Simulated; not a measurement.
Program: an electronic-structure code.

The input (input.yaml):

```yaml
crystal:
  periodic: [false, false, false]
  atoms:
    - { symbol: Si, position_ang: [0.0, 0.0, 0.0] }
    - { symbol: "N", position_ang: [0.0, 0.0, 2.17] }
    - { symbol: H, position_ang: [-0.877, -0.2713, 2.7] }
    - { symbol: H, position_ang: [0.877, 0.2713, 2.7] }
    - { symbol: Si, position_ang: [2.0935, 0.0, -0.7393] }
    - { symbol: H, position_ang: [2.5508, -1.3762, -0.9079] }
    - { symbol: H, position_ang: [2.1573, 0.6939, -2.0222] }
    - { symbol: H, position_ang: [2.951, 0.6823, 0.2255] }
    - { symbol: H, position_ang: [-0.6877, 1.1914, -0.4862] }
    - { symbol: H, position_ang: [-0.6877, -1.1914, -0.4862] }
    - { symbol: H, position_ang: [0.9186, -1.3949, 0.555] }
    - { symbol: H, position_ang: [0.7292, -1.1073, 1.5131] }
basis:
  gaussian: { orbitals: "6-31G*" }
hamiltonian:
  xc: pbe0
  dispersion: d4
neb:
  order_check: false
  images: 5
  f_tol: 0.05
  max_iterations: 8
  final_atoms:
    - { symbol: Si, position: [0.0, 0.0, 0.0] }
    - { symbol: "N", position: [0.0, 0.0, 2.17] }
    - { symbol: H, position: [-0.877, -0.2713, 2.7] }
    - { symbol: H, position: [0.877, 0.2713, 2.7] }
    - { symbol: Si, position: [2.0935, 0.0, -0.7393] }
    - { symbol: H, position: [2.5508, -1.3762, -0.9079] }
    - { symbol: H, position: [2.1573, 0.6939, -2.0222] }
    - { symbol: H, position: [2.951, 0.6823, 0.2255] }
    - { symbol: H, position: [-0.6877, 1.1914, -0.4862] }
    - { symbol: H, position: [-0.6877, -1.1914, -0.4862] }
    - { symbol: H, position: [0.9186, -1.3949, 0.555] }
    - { symbol: H, position: [0.7292, -1.1073, 1.5131] }
  initial_path: idpp
```

Command:

```bash
$ dft run input.yaml --threads 1 --pin off --max-ram 2048MiB --backend cpu --events-out ev --progress --plain --runs-dir out
```

Question: What does the program answer?

Answer: The input was rejected before any iteration.

```
Error: 12 input errors — fix all and re-run
  1. invalid value for `neb.final_atoms`: atom 0 takes position alone, and under basis.gaussian position_ang alone
  2. invalid value for `neb.final_atoms`: atom 1 takes position alone, and under basis.gaussian position_ang alone
  3. invalid value for `neb.final_atoms`: atom 2 takes position alone, and under basis.gaussian position_ang alone
  4. invalid value for `neb.final_atoms`: atom 3 takes position alone, and under basis.gaussian position_ang alone
  5. invalid value for `neb.final_atoms`: atom 4 takes position alone, and under basis.gaussian position_ang alone
  6. invalid value for `neb.final_atoms`: atom 5 takes position alone, and under basis.gaussian position_ang alone
  7. invalid value for `neb.final_atoms`: atom 6 takes position alone, and under basis.gaussian position_ang alone
  8. invalid value for `neb.final_atoms`: atom 7 takes position alone, and under basis.gaussian position_ang alone
  9. invalid value for `neb.final_atoms`: atom 8 takes position alone, and under basis.gaussian position_ang alone
 10. invalid value for `neb.final_atoms`: atom 9 takes position alone, and under basis.gaussian position_ang alone
 11. invalid value for `neb.final_atoms`: atom 10 takes position alone, and under basis.gaussian position_ang alone
 12. invalid value for `neb.final_atoms`: atom 11 takes position alone, and under basis.gaussian position_ang alone
```

The PBE0-D4/6-31G* path search behind this (12 atoms in its input) lasted 0.02 s of wall time on one thread of Arm Neoverse V2. The host was shared, so the time is rough. The program was a development build.
